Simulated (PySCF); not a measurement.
## Torsional scan of SMILES [H]/P=C(/C)CC, C4H9P

Every point has one dihedral held and the rest relaxed. First point, dihedral C1–C2–C3–C4 = 0°. Geometry:
```csv
atom,x (Å),y (Å),z (Å)
C1,-1.290,-1.124,-0.308
C2,-0.797,0.138,0.390
C3,0.528,0.676,-0.083
C4,1.254,-0.040,-1.174
P5,1.230,2.061,0.572
H6,-2.261,-1.404,0.094
H7,-0.607,-1.955,-0.149
H8,-1.402,-0.965,-1.377
H9,-1.552,0.923,0.270
H10,-0.727,-0.059,1.466
H11,0.661,-0.050,-2.090
H12,1.448,-1.076,-0.896
H13,2.204,0.449,-1.382
H14,0.209,2.333,1.498
```

Method used: GIAO B3LYP/pcSseg-1 magnetisability, rotational g tensor and spin-rotation constants, non-relativistic, gas phase in PySCF. Geometry: GFN2-xTB, dihedral held.

(1) How does the isotropic susceptibility follow that dihedral, the rest relaxed?

Answers

(1) 
```csv
dihedral (°),"χ, cgs (10⁻⁶ cm³/mol)",magnetisability anisotropy (10⁻³⁰ J/T²)
0,-57.7,173
45,-58.9,193
90,-58.2,195
135,-59.3,221
180,-60.4,267
225,-59.3,221
270,-58.2,195
315,-58.8,193
```

Cost: 8 timed runs behind this (inputs of 14 atoms) took 11 to 19 s of wall time each (median 14 s), on one thread of Arm Neoverse V1 or Intel Xeon 6975P-C. The hosts were shared, so the times are rough.
